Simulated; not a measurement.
# How the surface energy of the (100) face of bcc W moves with the method

No measured value is used here.

```csv
level (code),value (J/m²)
LDA,4.45
PBE,…
PBEsol,4.37
```

### Question
Some entries are withheld; supply them.

### Answer

- PBE, value (J/m²): 4.02

Density-functional levels without +SOC have no spin–orbit coupling. Computed faces are unreconstructed. Each level is taken at its own relaxed cell. The program's density-functional and Hartree–Fock values are scalar-relativistic unless marked +SOC, with PAW data made under PBE.
